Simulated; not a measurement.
Results of BLYP (plane waves, PAW) for chalcopyrite CdSnP2.

Numerical settings: plane-wave cutoff 520 eV, 8×8×8 k mesh, Fermi–Dirac smearing 0.01 eV, scalar-relativistic PAW data made under PBE.

Computed at the level's own relaxed cell.

**Question.** Predict the c axis length, volume per atom and lattice constant a.

**Answer.** 
- c axis length = 11.971 Å
- volume per atom = 27.84 Å³/atom
- lattice constant a = 6.100 Å

The run finds no gap.

Note: the gap of the solid is closed in this run; the relaxation could not lower the start's symmetry, so the cell can be a saddle point above a distorted one; this level leaves the solid without a gap, although one is measured; the bulk modulus comes from volumes at which shape and atoms were relaxed.

Spin–orbit coupling is not included; it can open a gap where bands touch, and shift volumes and moduli.

Computed values are for the static lattice.
